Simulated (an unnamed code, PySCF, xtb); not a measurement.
Gas-phase reaction in SMILES: [C-]#[S+] (CS) + 3 [H][H] (H2) → C (CH4) + S (H2S)
Structures are relaxed separately at B3LYP-D3(BJ)/def2-TZVP in the unnamed code.

Property: energy of full hydrogenation (enthalpy at 298 K, with B3LYP-D3(BJ) rigid-rotor harmonic-oscillator terms from PySCF), in kcal/mol. Valence correlation only, unless marked. No spin-orbit coupling. Non-relativistic. CBS(X,Y): correlation extrapolated as X^-3; Hartree-Fock from the larger set. The bracket is a focal-point correction in the basis named.

From measured enthalpies of formation at 298 K: -89.6 kcal/mol ([C-]#[S+] (CS) 66.9, G2/97 table; [H][H] (H2) 0.0, ATcT 1.112; C (CH4) -17.8, ATcT 1.112; S (H2S) -4.9, G2/97 table). It holds spin-orbit effects, which the calculations lack, and core correlation, which the frozen-core levels lack. This is an older compilation, not checked against later work.

| level | program | energy of full hydrogenation (kcal/mol) | error against measurement |
|---|---|---|---|
| GFN2-xTB | xtb | -123.0 | -33.4 |
| PBE0/STO-3G | unnamed code | -112.2 | -22.6 |
| PW6B95-D3(BJ)/def2-TZVPD | PySCF + dftd3 | -94.4 | -4.8 |
| B2PLYP-D3(BJ)/def2-TZVPD | unnamed code + dftd3 | -89.8 | -0.2 |
| MP2/def2-TZVPP | unnamed code | -90.4 | -0.8 |
| RI-MP2/cc-pV(T+d)Z | unnamed code | -90.9 | -1.3 |
| SCS-MP2/def2-QZVPPD | unnamed code | -89.7 | -0.1 |
| CCSD(T)/6-31G | unnamed code | -78.3 | 11.3 |
| RI-MP2/CBS(cc-pV(T+d)Z,cc-pV(Q+d)Z)+[CCSD(T)-MP2]/cc-pV(D+d)Z | unnamed code | -89.7 | -0.1 |
| CCSD(T)/CBS(def2-TZVPPD,def2-QZVPPD) | unnamed code | -91.2 | -1.6 |
